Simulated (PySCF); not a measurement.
# UB3LYP/aug-cc-pVDZ (density fitting) run of AlNH3O (SMILES [NH2][Al][OH])

What is the vertical doublet–quartet gap of AlNH3O at UB3LYP/aug-cc-pVDZ (density fitting)? Input form: a Python script.

The calculation is run with PySCF 2.14.0.

2 further runs of the same task are left out: 2 set aside as unsound or not needed.

## Step 1: The molecule

AlNH3O: 6 atoms, total charge 0, spin state doublet. As SMILES, `[NH2][Al][OH]`. Geometry: relaxed at PBE0-D4/def2-TZVP. This is one conformer, not always the lowest.

Bond lengths: N1–Al2 1.769 Å, Al2–O3 1.705 Å, N1–H4 1.009 Å, N1–H5 1.006 Å, O3–H6 0.956 Å. Angles: N1–Al2–O3 116.1°, Al2–N1–H4 124.1°, Al2–N1–H5 125.0°, Al2–O3–H6 122.8°, H4–N1–H5 110.9°.

## Step 2: The energy at UB3LYP/aug-cc-pVDZ (density fitting)

Contents of input.py:

```python
from pyscf import gto, dft
from pyscf import df

mol = gto.Mole()
mol.atom = '''
N     -1.745918     0.453912    -1.437704
Al     1.124765     1.136292     0.133604
O      2.256522    -1.168796     2.080966
H     -2.710434    -1.178433    -1.241928
H     -2.635601     1.628188    -2.639569
H      3.790224    -0.992295     3.017515
'''
mol.spin = 1
mol.unit = 'bohr'
mol.basis = 'aug-cc-pvdz'
mol.verbose = 3
mol.max_memory = 1860
mol.charge = 0
mol.build()

calc0 = dft.UKS(mol)
calc0.xc = 'b3lyp'
calc0 = calc0.density_fit(auxbasis=df.aug_etb(mol, beta=2.0))
calc0.conv_tol = 1e-10
calc0.grids.level = 4
calc0.kernel()
if not calc0.converged:
    calc0 = calc0.newton().run(calc0.mo_coeff, calc0.mo_occ)

energy = calc0.e_tot
print('Final energy', energy)
```

Launch:

```sh
$ OMP_NUM_THREADS=1 python input.py
```

Standard output:

```text
WARN: HOMO -0.175319853475466 >= LUMO -0.175319853475465

converged SCF energy = -374.299733462495  <S^2> = 0.75155608  2S+1 = 2.0015555
Final energy -374.29973346249454
```

Run time: 34 s. Hardware: 1 thread of Arm Neoverse V1, shared host; peak memory 0.43 GiB.

## Step 3: The quartet at the same level

Contents of input.py:

```python
from pyscf import gto, dft
from pyscf import df

molecule = gto.Mole()
molecule.atom = '''
N     -0.923900     0.240200    -0.760800
Al     0.595200     0.601300     0.070700
O      1.194100    -0.618500     1.101200
H     -1.434300    -0.623600    -0.657200
H     -1.394700     0.861600    -1.396800
H      2.005700    -0.525100     1.596800
'''
molecule.basis = 'aug-cc-pvdz'
molecule.spin = 3
molecule.max_memory = 1860
molecule.verbose = 3
molecule.build()

mf = dft.UKS(molecule)
mf.xc = 'b3lyp'
mf = mf.density_fit(auxbasis=df.aug_etb(molecule, beta=2.0))
mf.grids.level = 4
mf.conv_tol = 1e-10
mf.kernel()
if not mf.converged:
    mf = mf.newton().run(mf.mo_coeff, mf.mo_occ)

etot = mf.e_tot
print(f'total energy: {etot:.8f} hartree')
```

Launch:

```sh
$ OMP_NUM_THREADS=1 python input.py
```

Standard output:

```text
WARN: HOMO -0.0412970822511043 >= LUMO -0.328901552742464

WARN: HOMO -0.0644591121297626 >= LUMO -0.0878601892948152

WARN: HOMO -0.0856170378628387 >= LUMO -0.235392797885058

WARN: HOMO -0.0878238964395037 >= LUMO -0.292577394716334

WARN: HOMO -0.0833519811360093 >= LUMO -0.258306826438877

WARN: HOMO -0.0834978848234327 >= LUMO -0.250138139278355

WARN: HOMO -0.0836756511429604 >= LUMO -0.248676362153189

WARN: HOMO -0.0835042465474864 >= LUMO -0.248477198817125

WARN: HOMO -0.0836077638412442 >= LUMO -0.248697917612404

WARN: HOMO -0.0835790608609099 >= LUMO -0.248863251137281

WARN: HOMO -0.0836049568365538 >= LUMO -0.248843112595993

WARN: HOMO -0.0836046822411953 >= LUMO -0.248859314499368

WARN: HOMO -0.0836061255563139 >= LUMO -0.248864272855704

WARN: HOMO -0.0836059547954293 >= LUMO -0.248864528375284

WARN: HOMO -0.0836057742466312 >= LUMO -0.248863407663293

converged SCF energy = -374.09870265571  <S^2> = 3.7556671  2S+1 = 4.0028325
total energy: -374.09870266 hartree
```

It took 33 s on 1 thread of Arm Neoverse V1, shared host; peak memory 0.43 GiB.

## Step 4: What came out

Level: UB3LYP/aug-cc-pVDZ (density fitting).

```
                                        quantity          value
                           doublet: total energy  -374.29973 Eh
                          doublet: dipole moment         0.87 D
     doublet: HOMO energy (highest over α and β)       -5.53 eV
      doublet: LUMO energy (lowest over α and β)       -2.69 eV
                                   doublet: ⟨S²⟩          0.752
                           quartet: total energy  -374.09870 Eh
                          quartet: dipole moment         4.27 D
     quartet: HOMO energy (highest over α and β)       -2.28 eV
                                   quartet: ⟨S²⟩          3.756
vertical energy of the quartet above the doublet       5.470 eV
```

In words: At this shape the quartet lies 5.47 eV (126 kcal/mol) above the doublet. Mulliken charges (quartet) run from -0.50 on O3 to +0.38 on Al2; in a basis this large or diffuse they mean little.
